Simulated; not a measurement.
Molecule: NH (charge 0, singlet). This is an excited state, run as a restricted closed shell; the ground state of NH is the triplet, whose electron affinity is much smaller.
Structure (B3LYP-D3(BJ)/def2-TZVP minimum search):
```xyz
2

N      0.0000     0.0000    -0.1300
H      0.0000     0.0000     0.9099
```

Wanted: vertical electron affinity (to the doublet state of charge -1; a negative value means that the extra electron is unbound and the number depends on the basis; each state is the SCF solution reached for its spin; for the singlet the Hartree-Fock reference is unstable and T1 is 0.007), in eV. Cores are frozen in MP2, double hybrids, RPA and coupled cluster. Open shells: UHF or UKS. Spin-orbit coupling is left out. Non-relativistic. Only the aug- sets hold the full diffuse shells that anions need, so the other rows hang on the basis. CBS(X,Y): correlation extrapolated as X^-3; Hartree-Fock from the larger set. The bracket is a focal-point correction in the basis named.

```
level                                                          program  vertical electron affinity (eV)
-------------------------------------------------------------  -------  -------------------------------
HF/def2-SVPD                                                   unnamed                             1.06
HF/def2-TZVPPD                                                 unnamed                              [?]
HF/def2-QZVPPD                                                 unnamed                             1.31
PBE/def2-TZVPD                                                 unnamed                             2.55
r2SCAN/def2-TZVPD                                              unnamed                              [?]
B3LYP/def2-TZVPD                                               unnamed                             2.40
CAM-B3LYP/def2-TZVPD                                           unnamed                             2.39
wB97M-V/def2-TZVPD                                             unnamed                             2.09
wB97X-V/def2-TZVPD                                             unnamed                              [?]
MP2/aug-cc-pVTZ                                                unnamed                             2.55
MP2/aug-cc-pVQZ                                                unnamed                             2.55
RI-MP2/CBS(def2-TZVPPD,def2-QZVPPD)                            unnamed                             2.47
SCS-MP2/aug-cc-pVDZ                                            unnamed                             2.28
SCS-MP2/aug-cc-pVTZ                                            unnamed                              [?]
SCS-MP2/aug-cc-pVQZ                                            unnamed                             2.30
CCSD/CBS(def2-TZVPPD,def2-QZVPPD)                              unnamed                             2.03
CCSD(T)/aug-cc-pVDZ                                            unnamed                             2.04
CCSD(T)/aug-cc-pVTZ                                            unnamed                              [?]
RI-MP2/CBS(def2-TZVPPD,def2-QZVPPD)+[CCSD(T)-MP2]/def2-QZVPPD  unnamed                             2.02
CCSD(T)/CBS(aug-cc-pVTZ,aug-cc-pVQZ)                           unnamed                             2.18
```

Task: Some entries are withheld; supply them.

Result: 
- HF/def2-TZVPPD, vertical electron affinity (eV): 1.23
- r2SCAN/def2-TZVPD, vertical electron affinity (eV): 2.63
- wB97X-V/def2-TZVPD, vertical electron affinity (eV): 2.16
- SCS-MP2/aug-cc-pVTZ, vertical electron affinity (eV): 2.31
- CCSD(T)/aug-cc-pVTZ, vertical electron affinity (eV): 2.13
